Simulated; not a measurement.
Results of r²SCAN (plane waves, PAW) for spinel ZnGa2O4.

Run with plane-wave cutoff 560 eV, 8×8×8 k mesh, Fermi–Dirac smearing 0.01 eV, scalar-relativistic PAW data made under PBE.

The cell is scaled about its equilibrium volume:

Shape and atoms are relaxed at each volume.

```json
[
 {"V (Å³/atom)": "9.901", "P (GPa)": "8.84", "direct gap at Γ (eV)": "3.721", "smallest gap on the k mesh (eV)": "3.534"},
 {"V (Å³/atom)": "10.107", "P (GPa)": "4.18", "direct gap at Γ (eV)": "3.567", "smallest gap on the k mesh (eV)": "3.383"},
 {"V (Å³/atom)": "10.314", "P (GPa)": "0.00", "direct gap at Γ (eV)": "3.418", "smallest gap on the k mesh (eV)": "3.238"},
 {"V (Å³/atom)": "10.520", "P (GPa)": "-3.74", "direct gap at Γ (eV)": "3.273", "smallest gap on the k mesh (eV)": "3.096"},
 {"V (Å³/atom)": "10.726", "P (GPa)": "-7.10", "direct gap at Γ (eV)": "3.132", "smallest gap on the k mesh (eV)": "2.959"}
]
```

The fundamental gap (3.24 eV at the equilibrium volume, with added k points) lies elsewhere than Γ–Γ.

Spin–orbit coupling is not included.
